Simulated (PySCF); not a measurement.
Gas-phase reaction: 3 C2H3Cl + HCl = 2 CHCl2 + C4H8 (1-butene)

Method: PySCF energies plus ideal-gas RRHO corrections (1 bar). † marks an energy on the PBE0/def2-TZVP geometry and frequencies; other levels use their own. MP2 freezes the core. 6-31G* has spherical d functions here. Open shells (unrestricted): CHCl2 (multiplicity 2); the rest are closed-shell singlets. CHCl2: computed as isolated molecules; such fragments, hydroxides, amides, oligomers or adducts are transient or little studied in the gas. MP2 isn't extrapolated to the basis-set limit.

```json
[
 {"level": "BLYP/def2-TZVP†", "ΔH°(298 K), kJ": "(withheld)"},
 {"level": "HF/6-31G*", "ΔH°(298 K), kJ": "114"},
 {"level": "M06-2X/def2-TZVP†", "ΔH°(298 K), kJ": "(withheld)"},
 {"level": "MP2/def2-TZVPP†", "ΔH°(298 K), kJ": "214"},
 {"level": "PBE/def2-SVP", "ΔH°(298 K), kJ": "(withheld)"},
 {"level": "r2SCAN/def2-TZVP†", "ΔH°(298 K), kJ": "153"}
]
```

Problem. Some entries are withheld; supply them.

Solution. 
- BLYP/def2-TZVP†, ΔH°(298 K), kJ: 212
- M06-2X/def2-TZVP†, ΔH°(298 K), kJ: 195
- PBE/def2-SVP, ΔH°(298 K), kJ: 166
